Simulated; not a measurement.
Job for the program: U-CCSD(T)/cc-pV(D+d)Z on H2S (SMILES S), a point of a bond scan (R = 1.074 Å). Files ending in .json are basis or fitting sets from the Basis Set Exchange.

Input:
```yaml
crystal:
  periodic: [false, false, false]
  atoms:
    - {symbol: S, position_ang: [-0.00036763, 0.10310938, 0.00000000]}
    - {symbol: H, position_ang: [-0.77392020, -0.64204566, 0.00000000]}
    - {symbol: H, position_ang: [0.97319039, -0.82141573, 0.00000000]}
basis:
  gaussian:
    orbitals: cc-pV_D+d_Z.json
correlation: {method: ccsd_t, electrons: outside_noble_gas}
scf: {omitted_lower_state_checks: [cluster_reference]}
magnetization: {spin_polarized: true, initial_magnetization: 0}
```

The log:

```
WARN dft: RAYON_NUM_THREADS=2 ignored (pool sized by the plan → 2); use --threads N
Functional definition: HF
these checks for a lower state are left out or cut short: cluster_reference
integrals: 0.01 GiB planned
316 factors; integrals over basis functions are off by at most 1.4e-3 eV
mean field: 0.06 GiB planned
mean field evaluation 1: about -10846.9174 eV, gradient 8.2e0 eV
mean field evaluation 2: about -10846.9343 eV, gradient 8.2e0 eV
mean field evaluation 4: about -10847.5256 eV, gradient 8.8e-1 eV
mean field evaluation 8: about -10847.5339 eV, gradient 6.2e-4 eV
mean field -10847.53394107 eV, -398.6395196118 hartree, gradient 2.4e-6 eV, S^2 0.000000; 0 other end points of the search recorded, 0 dependent functions left out
5 core orbitals not correlated
reference -10847.53394107 eV, -398.6395196118 hartree; 4, 4 occupied and 24, 24 virtual orbitals, 316 factors
second order -3.92437083 eV of doubles, -0.00000000 eV of singles
coupled cluster: 0.06 GiB planned
cycle   1  -4.40170182 eV  change   -4.8e-1 eV  update   4.3e-2
cycle   2  -4.54075563 eV  change   -1.4e-1 eV  update   1.4e-2
cycle   3  -4.54751777 eV  change   -6.8e-3 eV  update   2.7e-3
cycle   4  -4.54732727 eV  change    1.9e-4 eV  update   5.3e-4
cycle   5  -4.54715933 eV  change    1.7e-4 eV  update   1.3e-4
cycle   6  -4.54715834 eV  change    9.9e-7 eV  update   3.3e-5
cycle   7  -4.54715767 eV  change    6.7e-7 eV  update   9.2e-6
perturbative correction -0.09200383 eV, -0.0033810782 hartree
Total energy: -10852.17310257 eV, -398.8100056523 hartree
Checks for a lower state left out: cluster_reference
```

The calculation finished and met its thresholds.

Cost: very roughly 0.9 core-seconds.
